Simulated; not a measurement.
The gradient vanishes at this geometry of CHO (charge +1), reached from a start meant as [CHO]+ (point group C∞v).

```xyz
3

C      1.1122     0.0132     0.0142
O     -0.0534    -0.0007    -0.0007
H     -1.0588    -0.0126    -0.0135
```
Charge +1, spin multiplicity 1.

**Question.** A frequency calculation with PBE-D3(BJ)/def2-TZVP, restricted follows. What does it show?

**Answer.** Minimum. Harmonic wavenumbers (cm⁻¹): 213, 213, 1886, 3310. The finite-difference Hessian keeps the D3 coordination weights fixed. Another start of this set ends 41.4 kcal/mol lower at this level (the intended structure, bonds C1–O2, C1–H3; C∞v).
